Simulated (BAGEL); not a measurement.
# One shape, several levels: singlet CH2N+

Aim: a comparison of 5 runs (B3LYP/6-31G*, B3LYP/cc-pVTZ, PBE0/cc-pVTZ, RI-MP2/cc-pVTZ, FCI/STO-3G) of singlet CH2N+. 

Program for the calculation: BAGEL 1.2.2.

5 further runs of the same task are left out: 4 that didn't finish, 1 set aside as unsound or not needed.

### 1 Starting point

The species is CH2N+ (4 atoms), meant as a singlet with charge +1. As SMILES of the parent species, `[H]/[C]=N\[H]`. Geometry: relaxed at GFN2-xTB. That shape belongs to the parent species and isn't relaxed for this state.

Bond lengths: C1–N2 1.210 Å, C1–H3 1.081 Å, N2–H4 1.023 Å. Angles: C1–N2–H4 130.6°, N2–C1–H3 137.7°.

### 2 The energy at B3LYP/6-31G(d) (density fitting with qzvpp-jkfit, spherical functions) (run 1)

File job.json:

```json
{ "bagel" : [

{
  "title" : "molecule",
  "basis" : "6-31gs.json",
  "df_basis" : "qzvpp-jkfit",
  "angstrom" : true,
  "geometry" : [
    { "atom" : "C", "xyz" : [       0.385180,      -0.232320,       0.515520 ] },
    { "atom" : "N", "xyz" : [       0.247250,       0.607200,      -0.344340 ] },
    { "atom" : "H", "xyz" : [      -0.141410,      -1.107130,       0.869550 ] },
    { "atom" : "H", "xyz" : [      -0.491010,       0.732250,      -1.040720 ] }
  ]
},

{ "title" : "ks", "xc_func" : "b3lyp", "charge" : 1 },

{ "title" : "print", "file" : "orbitals.molden", "orbitals" : true }

]}
```

The basis set 6-31G* is read from a file made from the Basis Set Exchange's data (not shown).

Started as:

```console
$ BAGEL_NUM_THREADS=1 BAGEL job.json > job.out
```

Standard output:

```text
* using 1 threads per process

  ===============================================================
  ===============================================================

  *** Geometry ***

  { "atom" : "C", "xyz" : [      0.727885,     -0.439021,      0.974192 ] },
  { "atom" : "N", "xyz" : [      0.467235,      1.147442,     -0.650708 ] },
  { "atom" : "H", "xyz" : [     -0.267226,     -2.092172,      1.643211 ] },
  { "atom" : "H", "xyz" : [     -0.927874,      1.383752,     -1.966676 ] },

  Number of auxiliary basis functions:      188

  Since a DF basis is specified, we compute 2- and 3-index integrals:
    o Being stored without compression. Storage requirement is 0.002 GB

  Number of basis functions:       32
  Number of electrons      :       15

    * METHOD: MOLECULE                             0.02

  *** Kohn-Sham DFT ***

    * Removing 5089 points whose weight is below 1.00e-10
    * Grid points: 54535

  === Nuclear Repulsion ===
    28.4305043189

       - DIIS with orbital gradients will be used.

  === KS iteration (b3lyp / 6-31gs.json) ===
      0        -82.27672852          0.19291745           0.05
      1        -81.29255487          0.28787958           0.04
      2        -82.93739941          0.22146885           0.04
      3        -91.30855250          0.16436454           0.04
      4        -93.27663301          0.07655427           0.04
      5        -92.81488305          0.11348143           0.04
      6        -92.88823539          0.10898093           0.04
      7        -93.27795042          0.07935113           0.04
      8        -93.64005335          0.00559856           0.04
      9        -93.64159733          0.00325980           0.04
     10        -93.64216595          0.00020624           0.04
     11        -93.64216799          0.00004152           0.04
     12        -93.64216811          0.00001327           0.04
     13        -93.64216812          0.00000218           0.04
     14        -93.64216812          0.00000032           0.04
     15        -93.64216812          0.00000010           0.04
     16        -93.64216812          0.00000003           0.04
     17        -93.64216812          0.00000000           0.04
    * SCF iteration converged.

    * Permanent dipole moment:
           (    0.581226,     0.576172,    -0.050771) a.u.

    * METHOD: KS                                   0.77

    * METHOD: PRINT                                0.00

  ===============================================================
```

Run time: 0.97 s. Hardware: 1 thread of Arm Neoverse V2, shared host; peak memory 0.11 GiB.

### 3 The energy at B3LYP/cc-pVTZ (density fitting with qzvpp-jkfit) (run 2)

File job.json:

```json
{ "bagel": [

{
  "title": "molecule",
  "basis": "cc-pvtz.json",
  "df_basis": "qzvpp-jkfit",
  "angstrom": true,
  "geometry": [
    { "atom": "C", "xyz": [       0.385180,      -0.232320,       0.515520 ] },
    { "atom": "N", "xyz": [       0.247250,       0.607200,      -0.344340 ] },
    { "atom": "H", "xyz": [      -0.141410,      -1.107130,       0.869550 ] },
    { "atom": "H", "xyz": [      -0.491010,       0.732250,      -1.040720 ] }
  ]
},

{
  "title": "ks",
  "xc_func": "b3lyp",
  "charge": 1
},

{
  "title": "print",
  "file": "orbitals.molden",
  "orbitals": true
}

]}
```

The basis set cc-pVTZ is read from a file made from the Basis Set Exchange's data (not shown).

Started as:

```console
$ BAGEL_NUM_THREADS=1 BAGEL job.json > job.out
```

Standard output:

```text
* using 1 threads per process

  ===============================================================
  ===============================================================

  *** Geometry ***

  { "atom" : "C", "xyz" : [      0.727885,     -0.439021,      0.974192 ] },
  { "atom" : "N", "xyz" : [      0.467235,      1.147442,     -0.650708 ] },
  { "atom" : "H", "xyz" : [     -0.267226,     -2.092172,      1.643211 ] },
  { "atom" : "H", "xyz" : [     -0.927874,      1.383752,     -1.966676 ] },

  Number of auxiliary basis functions:      188

  Since a DF basis is specified, we compute 2- and 3-index integrals:
    o Being stored without compression. Storage requirement is 0.012 GB

  Number of basis functions:       88
  Number of electrons      :       15

    * METHOD: MOLECULE                             0.04

  *** Kohn-Sham DFT ***

    * Removing 5089 points whose weight is below 1.00e-10
    * Grid points: 54535

  === Nuclear Repulsion ===
    28.4305043189

       - DIIS with orbital gradients will be used.

  === KS iteration (b3lyp / cc-pvtz.json) ===
      0        -74.48183229          0.13227542           0.11
      1        -79.43617263          0.18729740           0.11
      2        -80.83708512          0.13630679           0.11
      3        -89.50524009          0.11458377           0.11
      4        -93.13714430          0.05594388           0.10
      5        -92.08559234          0.08732725           0.11
      6        -92.16094391          0.08572386           0.11
      7        -93.04266872          0.06146774           0.11
      8        -93.67471669          0.00629250           0.11
      9        -93.67804295          0.00511108           0.11
     10        -93.68233219          0.00075281           0.11
     11        -93.68242337          0.00015649           0.11
     12        -93.68242756          0.00001224           0.11
     13        -93.68242759          0.00000430           0.11
     14        -93.68242759          0.00000131           0.10
     15        -93.68242759          0.00000011           0.10
     16        -93.68242759          0.00000005           0.11
     17        -93.68242759          0.00000001           0.11
    * SCF iteration converged.

    * Permanent dipole moment:
           (    0.538541,     0.562091,    -0.072107) a.u.

    * METHOD: KS                                   2.11

    * METHOD: PRINT                                0.01

  ===============================================================
```

It took 2.3 s on 1 thread of Arm Neoverse V2, shared host; peak memory 0.23 GiB.

Runs 3 to 4 aren't shown in full; the table further down has their settings and results.

### 4 The energy at FCI/STO-3G (density fitting with qzvpp-jkfit) (run 5)

File input.json:

```json
{ "bagel": [

{
  "title": "molecule",
  "basis": "sto-3g",
  "df_basis": "qzvpp-jkfit",
  "angstrom": true,
  "geometry": [
    { "atom": "C", "xyz": [    0.385180,   -0.232320,    0.515520 ] },
    { "atom": "N", "xyz": [    0.247250,    0.607200,   -0.344340 ] },
    { "atom": "H", "xyz": [   -0.141410,   -1.107130,    0.869550 ] },
    { "atom": "H", "xyz": [   -0.491010,    0.732250,   -1.040720 ] }
  ]
},
{
  "title": "hf",
  "charge": 1
},
{
  "title": "fci",
  "nstate": 1,
  "charge": 1,
  "ncore": 2
}

]}
```

Started as:

```console
$ BAGEL_NUM_THREADS=1 BAGEL input.json > input.out
```

Standard output:

```text
* using 1 threads per process

  ===============================================================
  ===============================================================

  *** Geometry ***

  { "atom" : "C", "xyz" : [      0.727885,     -0.439021,      0.974192 ] },
  { "atom" : "N", "xyz" : [      0.467235,      1.147442,     -0.650708 ] },
  { "atom" : "H", "xyz" : [     -0.267226,     -2.092172,      1.643211 ] },
  { "atom" : "H", "xyz" : [     -0.927874,      1.383752,     -1.966676 ] },

  Number of auxiliary basis functions:      188

  Since a DF basis is specified, we compute 2- and 3-index integrals:
    o Being stored without compression. Storage requirement is 0.000 GB

  Number of basis functions:       12
  Number of electrons      :       15

[... 15 lines left out ...]
    * SCF iteration converged.
[... 1 line left out ...]
    * Permanent dipole moment:
[... 16 lines left out ...]
  o single displacement lists (alpha)
      length:          7560
  o single displacement lists (beta)
      length:          7560

     guess   0:   closed 11111.....           open ..........

  === FCI iteration ===

      0  0       -91.91832639     2.35e-03      0.05
      1  0       -92.06712998     1.23e-03      0.05
      2  0       -92.10091867     6.27e-04      0.05
[... 16 lines of this table left out ...]
     19  0       -92.11427604     2.63e-10      0.06
    ** throwing out 1 trial vectors **
     20  0 *     -92.11427604     9.76e-11      0.05

     * ci vector, state   0, <S^2> = -0.0000
       22222.....     0.9211668783
       2222.2....    -0.1825380724
       222.2.2...    -0.1474389687
       222baba...     0.0903848446
       222abab...     0.0903848446
       2222ab....     0.0780412903
       2222ba....     0.0780412903
       222abba...     0.0581513676
       222baab...     0.0581513676

    * METHOD: FCI                                  1.15

  ===============================================================
```

Wall time 1.4 s (1 thread of Arm Neoverse V2, shared host); peak memory 0.11 GiB.

### 5 Overview of the runs

```csv
run,level,frozen core orbitals,number of roots,energy (Eh),HOMO energy (eV),LUMO energy (eV),HOMO–LUMO gap (eV),wall time
1,"B3LYP/6-31G* (density fitting with qzvpp-jkfit, spherical functions)",–,–,-93.642168,-18.77,-11.79,6.97,0.97 s
2,B3LYP/cc-pVTZ (density fitting with qzvpp-jkfit),–,–,-93.682428,-18.84,-11.84,7.00,2.3 s
3,PBE0/cc-pVTZ (density fitting with qzvpp-jkfit),–,–,-93.563608,-19.09,-11.53,7.56,2.3 s
4,RI-MP2/cc-pVTZ (density fitting with qzvpp-jkfit),2,–,-93.475364,–,–,–,0.38 s
5,FCI/STO-3G (density fitting with qzvpp-jkfit),2,1,-92.114276,–,–,–,1.4 s
```

### 6 Outcome

```
           quantity         value
run 5: total energy  -92.11428 Eh
```

Over runs 1, 2, 3 the HOMO–LUMO gap runs from 6.97 eV (B3LYP/6-31G*) to 7.56 eV (PBE0/cc-pVTZ). The two ends differ in method and basis. Totals of different functionals can't be ranked against each other. In run 5 the basis is minimal, so the values are rough. All runs together took 7.3 s, the longest 2.3 s.
